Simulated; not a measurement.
**Rock-salt TiN**

All values below come from r²SCAN (PAW).

Run with plane-wave cutoff 600 eV, 16×16×16 k mesh, Fermi–Dirac smearing 0.1 eV, finite displacements, force constants from a 4×4×4 q mesh, no spin polarisation, scalar-relativistic PAW data made under PBE.

Cell: relaxed at this level.

| Item | Result |
|---|---|
| TO(Γ) frequency | 521 cm⁻¹ |
| zero-point energy | 0.073 eV/atom |

The result took very roughly 90 core-minutes.

The program is a quantum-chemistry and plane-wave code.
